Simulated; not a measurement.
# B3LYP/3-21G run of [AlH4]− (SMILES [AlH4-])

What is the energy change on altering one bond length of [AlH4]− at B3LYP/3-21G? 

Program for the calculation: unnamed code.

2 further runs of the same task are left out: 2 set aside as unsound or not needed.

## Step 1: Starting point

[AlH4]−: 5 atoms, total charge -1, spin state singlet. As SMILES, `[AlH4-]`. Geometry: a GFN2-xTB relaxation, a rough one for these elements and not checked as a minimum.

Bond lengths: Al1–H2 1.628 Å, Al1–H3 1.628 Å, Al1–H4 1.628 Å, Al1–H5 1.627 Å. Angles: H2–Al1–H3 109.4°, H2–Al1–H4 109.5°, H2–Al1–H5 109.4°, H3–Al1–H4 109.5°, H3–Al1–H5 109.4°, H4–Al1–H5 109.6°.

## Step 2: A single-point energy at B3LYP/3-21G

The input, run.yaml:

```yaml
crystal:
  periodic: [false, false, false]
  atoms:
    - symbol: Al
      position_ang: [-0.000020, 0.000060, -0.001080]
    - symbol: H
      position_ang: [1.443510, -0.504270, 0.556410]
    - symbol: H
      position_ang: [-1.182970, -0.604500, 0.939130]
    - symbol: H
      position_ang: [-0.203840, -0.517130, -1.530710]
    - symbol: H
      position_ang: [-0.056670, 1.625850, 0.036250]
basis:
  gaussian:
    orbitals: 3-21G.json
total_charge: -1
hamiltonian:
  xc: {name: B3LYP}
accuracy: high
```

The basis set 3-21G is read from a file made from the Basis Set Exchange's data (not shown).

Launch:

```bash
$ dft run run.yaml --threads 1 --pin off --max-ram 2610MiB --events-out events.jsonl --progress --plain --runs-dir runs
```

What it wrote:

```text
Warning: RAYON_NUM_THREADS=1 ignored (pool sized by the plan → 1); use --threads N
Functional definition: B3LYP
  name "B3LYP"
  parameter a0 = 0.2
  parameter ax = 0.72
  parameter ac = 0.81
  exchange = (1 - a0 - ax)*slater_x + ax*b88_x + a0*exact_x
  correlation = (1 - ac)*vwn_rpa_c + ac*lyp_c
425 factors; integrals over basis functions are off by at most 2.5e-9 eV
mean field evaluation 1: about -6625.8073 eV, gradient 8.3e0 eV
mean field evaluation 2: about -6626.0453 eV, gradient 3.4e0 eV
mean field evaluation 4: about -6626.0919 eV, gradient 3.5e-1 eV
mean field evaluation 8: about -6626.0923 eV, gradient 1.5e-3 eV
mean field -6626.09234344 eV, -243.5044022946 hartree, gradient 1.6e-8 eV, S^2 0.000000; 0 other end points of the search recorded, 0 dependent functions left out
reference -6626.09238039 eV, -243.5044036527 hartree; 9, 9 occupied and 12, 12 virtual orbitals, 425 factors
Total energy: -6626.09238039 eV, -243.5044036527 hartree
```

It took 0.89 s on 1 thread of Arm Neoverse V1, shared host.

## Step 3: The distorted shape at the same level

The input, in.yaml:

```yaml
crystal:
  periodic: [false, false, false]
  atoms:
    - {symbol: Al, position_ang: [-0.360868, 0.126130, -0.140439]}
    - {symbol: H, position_ang: [1.443510, -0.504270, 0.556410]}
    - {symbol: H, position_ang: [-1.543818, -0.478430, 0.799771]}
    - {symbol: H, position_ang: [-0.564688, -0.391060, -1.670069]}
    - {symbol: H, position_ang: [-0.417518, 1.751920, -0.103109]}
basis:
  gaussian:
    orbitals: 3-21G.json
total_charge: -1
hamiltonian:
  xc: {name: B3LYP}
accuracy: high
```

The basis set 3-21G is read from a file made from the Basis Set Exchange's data (not shown).

Launch:

```bash
$ dft run in.yaml --threads 1 --pin off --max-ram 2610MiB --events-out events.jsonl --progress --plain --runs-dir runs
```

What it wrote:

```text
Warning: RAYON_NUM_THREADS=1 ignored (pool sized by the plan → 1); use --threads N
Functional definition: B3LYP
  name "B3LYP"
  parameter a0 = 0.2
  parameter ax = 0.72
  parameter ac = 0.81
  exchange = (1 - a0 - ax)*slater_x + ax*b88_x + a0*exact_x
  correlation = (1 - ac)*vwn_rpa_c + ac*lyp_c
422 factors; integrals over basis functions are off by at most 3.0e-9 eV
mean field evaluation 1: about -6625.2842 eV, gradient 9.2e0 eV
mean field evaluation 2: about -6625.5312 eV, gradient 5.2e0 eV
mean field evaluation 4: about -6625.6627 eV, gradient 7.8e-2 eV
mean field evaluation 8: about -6625.6611 eV, gradient 1.1e-3 eV
mean field -6625.66114663 eV, -243.4885561042 hartree, gradient 1.0e-8 eV, S^2 0.000000; 0 other end points of the search recorded, 0 dependent functions left out
reference -6625.66118404 eV, -243.4885574789 hartree; 9, 9 occupied and 12, 12 virtual orbitals, 422 factors
Total energy: -6625.66118404 eV, -243.4885574789 hartree
```

Wall time 0.93 s (1 thread of Arm Neoverse V1, shared host).

## Step 4: Summary of results

At B3LYP/3-21G:

```
                                                          quantity          value
                                         first shape: total energy  -243.50440 Eh
                                     distorted shape: total energy  -243.48856 Eh
energy change with the Al1–H2 bond stretched from 1.628 to 2.034 Å       0.431 eV
```

What this shows: With the Al1–H2 bond stretched from 1.628 to 2.034 Å the energy rises by 0.43 eV (9.9 kcal/mol). The first shape isn't relaxed at this level, so the change isn't measured from a minimum.
